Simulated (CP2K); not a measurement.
# PM6 run of C2H5N (ethanimine)

Aim: the vertical electron affinity of C2H5N (ethanimine) at PM6, from 2 runs. 

The calculation is run with CP2K 2026.2.

### Step 1. The structure to begin with

C2H5N has 8 atoms, charge 0, and is taken as a singlet. As SMILES, `CC=N`. Geometry: relaxed at PBE0-D4/def2-TZVP.

Bond lengths: C1–C2 1.493 Å, C2–N3 1.263 Å, C1–H4 1.094 Å, C1–H5 1.092 Å, C1–H6 1.094 Å, C2–H7 1.095 Å, N3–H8 1.023 Å. Angles: C1–C2–N3 127.9°, C1–C2–H7 115.5°, N3–C2–H7 116.6°, C2–C1–H4 110.3°, C2–C1–H5 111.6°, C2–C1–H6 110.3°, C2–N3–H8 110.6°, H4–C1–H5 109.0°, H4–C1–H6 106.6°, H5–C1–H6 108.9°.

### Step 2. The energy at PM6

run.inp reads:

```
&GLOBAL
 PROJECT run
 RUN_TYPE ENERGY
 PRINT_LEVEL MEDIUM
&END GLOBAL

&FORCE_EVAL
 METHOD QUICKSTEP
 &DFT
  &QS
   METHOD PM6
   EPS_DEFAULT 1.0E-10
   &SE
    &COULOMB
     CUTOFF [angstrom] 50
     RC_RANGE [angstrom] 0
    &END COULOMB
    &EXCHANGE
     CUTOFF [angstrom] 50
     RC_RANGE [angstrom] 0
    &END EXCHANGE
   &END SE
  &END QS
  &POISSON
   PERIODIC NONE
   POISSON_SOLVER ANALYTIC
  &END POISSON
  &SCF
   SCF_GUESS ATOMIC
   EPS_SCF 1.0E-06
   MAX_SCF 30
   &OT
    MINIMIZER CG
    PRECONDITIONER FULL_ALL
   &END OT
   &OUTER_SCF
    EPS_SCF 1.0E-06
    MAX_SCF 10
   &END OUTER_SCF
  &END SCF
  &PRINT
   &MOMENTS
    PERIODIC F
    REFERENCE COM
    MAX_MOMENT 1
   &END MOMENTS
   &MO_CUBES
    NLUMO 5
    NHOMO -1
    WRITE_CUBE F
   &END MO_CUBES
   &HIRSHFELD OFF
   &END HIRSHFELD
  &END PRINT
 &END DFT
 &SUBSYS
  &CELL
   ABC 18.9 19.3 17.9
   PERIODIC NONE
  &END CELL
  &COORD
   C     -0.471200     0.591900    -0.316000
   C      0.663100    -0.171000     0.284300
   N      0.697800    -1.395000     0.593600
   H     -0.168400     1.032800    -1.270700
   H     -1.342300    -0.045400    -0.480200
   H     -0.756700     1.422800     0.336400
   H      1.571900     0.409700     0.476500
   H     -0.194200    -1.845700     0.376100
  &END COORD
  &TOPOLOGY
   &CENTER_COORDINATES
   &END CENTER_COORDINATES
  &END TOPOLOGY
 &END SUBSYS
&END FORCE_EVAL
```

Started as:

```
$ OMP_NUM_THREADS=1 cp2k.psmp run.inp > run.out
```

Log, cut to the lines that bear on the results:

```text
CP2K| version string:                                       CP2K version 2026.2
[...]
 GLOBAL| Method name                                                        CP2K
[...]
 GLOBAL| Run type                                                         ENERGY
[...]
                             - Atoms:                                          8
[...]
                             - Spherical basis functions:                     17
[...]
 Number of electrons:                                                         18
[...]
     1 OT CG       0.15E+00    0.0     0.35561649       -14.0608287888 -1.41E+01
[...]
     8 OT CG       0.38E+00    0.0     0.00000022       -18.0787747138 -3.64E-11
  *** SCF run converged in     8 steps ***
  Core-core repulsion energy [eV]:                            944.60534159768497
  Core Hamiltonian energy [eV]:                              -786.38889126410197
  Two-electron integral energy [eV]:                        -1300.32985745318183
  Electronic energy [eV]:                                   -1436.55381999069300
  Total energy [eV]:                                         -491.94847839300797
  Atomic reference energy [eV]:                               492.60730216385298
  Heat of formation [kcal/mol]:                                15.19283828408919
[...]
 SE_DIPOLE| Moment [Debye]          1.77791950      -1.97370086       1.12949235
 SE_DIPOLE| Derivative [a.u.]       0.00000000       0.00000000       0.00000000
 *** WARNING in qs_scf_post_se.F:140 :: Printing of MO cube files not ***
 *** implemented for Semi-Empirical method.                           ***
 ENERGY| Total FORCE_EVAL ( QS ) energy [hartree]            -18.078774713785023
[...]
```

Wall time 0.69 s (1 thread of Arm Neoverse V1, shared host).

### Step 3. The doublet anion, same level

run.inp reads:

```
&global
   project_name run
   run_type ENERGY
   print_level MEDIUM
&end global

&force_eval
   method QUICKSTEP
   &dft
      charge -1
      multiplicity 2
      spin_polarized T
      &qs
         method PM6
         eps_default 1.0E-10
         &se
            &coulomb
               cutoff [angstrom] 50
               rc_range [angstrom] 0
            &end coulomb
            &exchange
               cutoff [angstrom] 50
               rc_range [angstrom] 0
            &end exchange
         &end se
      &end qs
      &poisson
         periodic NONE
         poisson_solver ANALYTIC
      &end poisson
      &scf
         scf_guess ATOMIC
         eps_scf 1.0E-06
         max_scf 30
         &ot ON
            minimizer CG
            preconditioner FULL_ALL
         &end ot
         &outer_scf
            eps_scf 1.0E-06
            max_scf 10
         &end outer_scf
      &end scf
      &print
         &moments
            periodic F
            reference COM
            max_moment 1
         &end moments
         &mo_cubes
            nlumo 5
            nhomo -1
            write_cube F
         &end mo_cubes
         &hirshfeld OFF
         &end hirshfeld
      &end print
   &end dft
   &subsys
      &cell
         abc [angstrom] 18.9 19.3 17.9
         periodic NONE
      &end cell
      &coord
         C     -0.471200     0.591900    -0.316000
         C      0.663100    -0.171000     0.284300
         N      0.697800    -1.395000     0.593600
         H     -0.168400     1.032800    -1.270700
         H     -1.342300    -0.045400    -0.480200
         H     -0.756700     1.422800     0.336400
         H      1.571900     0.409700     0.476500
         H     -0.194200    -1.845700     0.376100
      &end coord
      &topology
         &center_coordinates
         &end center_coordinates
      &end topology
   &end subsys
&end force_eval
```

Started as:

```
$ OMP_NUM_THREADS=1 cp2k.psmp -i run.inp > run.out 2>&1
```

Log, cut to the lines that bear on the results:

```text
CP2K| version string:                                       CP2K version 2026.2
[...]
 GLOBAL| Method name                                                        CP2K
[...]
 GLOBAL| Run type                                                         ENERGY
[...]
                             - Atoms:                                          8
[...]
                             - Spherical basis functions:                     17
[...]
 Number of electrons:                                                         10
[...]
     1 OT CG       0.15E+00    0.0     0.17406188       -14.3073283372 -1.43E+01
[...]
    10 OT CG       0.92E+00    0.0     0.00000072       -18.0519926209 -1.26E-09
  *** SCF run converged in    10 steps ***
  Core-core repulsion energy [eV]:                            944.60534159768497
  Core Hamiltonian energy [eV]:                              -815.50392929954103
  Two-electron integral energy [eV]:                        -1240.64222576017619
  Electronic energy [eV]:                                   -1435.82504217962901
  Total energy [eV]:                                         -491.21970058194410
  Atomic reference energy [eV]:                               492.60730216385298
  Heat of formation [kcal/mol]:                                31.99885518649124
[...]
 SE_DIPOLE| Moment [Debye]          3.01508738      -2.84682795       1.79404960
 SE_DIPOLE| Derivative [a.u.]       0.00000000       0.00000000       0.00000000
 *** WARNING in qs_scf_post_se.F:140 :: Printing of MO cube files not ***
 *** implemented for Semi-Empirical method.                           ***
 ENERGY| Total FORCE_EVAL ( QS ) energy [hartree]            -18.051992620860034
[...]
```

Run time: 1.1 s. Hardware: 1 thread of Arm Neoverse V1, shared host.

### Step 4. Results

At PM6:

| quantity | value |
| --- | --- |
| singlet C2H5N: total energy | -18.07877 Eh |
| singlet C2H5N: dipole moment | 2.89 D |
| singlet C2H5N: heat of formation | 15.2 kcal/mol |
| doublet anion: total energy | -18.05199 Eh |
| doublet anion: heat of formation | 32.0 kcal/mol |
| vertical electron affinity (to the doublet anion) | -0.729 eV |

What this shows: Mulliken charges (singlet C2H5N) run from -0.56 on C1 to +0.20 on H8. Mulliken charges (doublet anion) run from -0.71 on N3 to +0.14 on H8.
